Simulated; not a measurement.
1T (CdI2-type) PdTe2 was calculated with PBEsol-D3(BJ) (PAW).

Settings: plane-wave cutoff 520 eV, 18×18×12 k mesh (along the axes of the cell as run), Fermi–Dirac smearing 0.05 eV, scalar-relativistic PAW data made under PBE.

Response to compression and expansion:

Shape and atoms are relaxed at each volume.

```
V (Å³/atom)  P (GPa)  c (Å)  a (Å)
-----------  -------  -----  -----
21.848          4.02  4.845  3.952
22.303          1.86  4.891  3.974
22.758          0.00  4.939  3.995
23.213         -1.60  4.987  4.016
23.668         -2.93  5.040  4.033
```

Note: the relaxed volume (22.758 Å³/atom) lies below that of the cell from which the relaxation started (23.900 Å³/atom).
